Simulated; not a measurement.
Someone proposes this structure and relaxes it. [formaldehyde]+ (intended: bonds C1–O2, C1–H3, C1–H4), positions of C1 and O2 exchanged.

```xyz
4

C      1.1728    -0.2140    -0.0042
O      0.0003    -0.0001     0.0000
H     -0.7531    -0.8054     0.0012
H     -0.4201     1.0195     0.0030
```
Charge +1, spin multiplicity 2.

### Question
Where does a relaxation with frozen-core CCSD(T)/def2-TZVP, unrestricted as run take it?

### Answer
After 6 energy evaluations the energy has fallen by 22.7 kcal/mol and it keeps the bonding that the shown geometry already has, which is not the intended one. The end point (C2v): minimum.

Final geometry:
```xyz
4

C      1.2873    -0.2349    -0.0048
O     -0.0875     0.0160     0.0005
H     -0.7511    -0.7190     0.0013
H     -0.4488     0.9379     0.0030
```

Another start of this set ends 60.0 kcal/mol lower at this level (the intended structure, bonds C1–O2, C1–H3, C1–H4; C2v). At the end point <S²> of the reference = 0.76. Bonds are judged by distance (1.2 times the sum of covalent radii, 1.32 for bridging hydrogen, 1.5 where pieces are held stiffly; atoms across a flat four-ring of two O, N, S or halogen bridges, and doubly bridged s-block atoms, are not joined).
